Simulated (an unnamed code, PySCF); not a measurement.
Species: 3,3-dichloroprop-2-enylsilane, C3H6Cl2Si (charge 0, singlet). 
Geometry from a B3LYP-D3(BJ)/def2-TZVP (unnamed code) optimisation:
```xyz
12

Si     2.6699    -0.0707     0.7293
C      1.5428    -0.6103    -0.6976
C      0.3939     0.3238    -0.8611
C     -0.8158     0.1741    -0.3326
Cl    -2.0784     1.3425    -0.5455
Cl    -1.2689    -1.1973     0.6261
H      3.1673     1.3017     0.4749
H      1.9080    -0.0827     1.9971
H      3.8259    -0.9933     0.8334
H      2.1392    -0.6342    -1.6127
H      1.2022    -1.6270    -0.4965
H      0.5602     1.2312    -1.4291
```
Charge 0, spin multiplicity 1.


Property: enthalpy of formation at 298 K (from the atomisation energy, B3LYP-D3(BJ)/def2-TZVP harmonic zero-point and thermal terms from PySCF, and the atoms' enthalpies of formation in the G2/97 table, which holds older values for B and Si; no spin-orbit terms, and no core term in the frozen-core levels), in eV. Cores are frozen in the correlated levels unless marked. UHF or UKS for open shells. No spin-orbit coupling. No relativistic terms. The coupled-cluster limit lacks core correlation, which all-electron functionals hold. Basis-set limits of correlation are two-point, X^-3; Hartree-Fock from the larger set.

```
level                          program  enthalpy of formation at 298 K (eV)
----------------------  --------------  -----------------------------------
HF/aug-cc-pV(Q+d)Z             unnamed                                12.01
PBE/def2-TZVPD                 unnamed                                -0.69
revPBE-D4/def2-TZVPD   unnamed + dftd4                                -0.02
MP2/6-31G*                     unnamed                                 3.65
RI-MP2/aug-cc-pV(T+d)Z         unnamed                                 0.17
SCS-MP2/cc-pV(D+d)Z            unnamed                                 3.23
```

What does CCSD(T)/CBS(cc-pV(T+d)Z,cc-pV(Q+d)Z) (unnamed code) give?

0.05 eV, so SCS-MP2/cc-pV(D+d)Z differs from it by 3.18 eV.
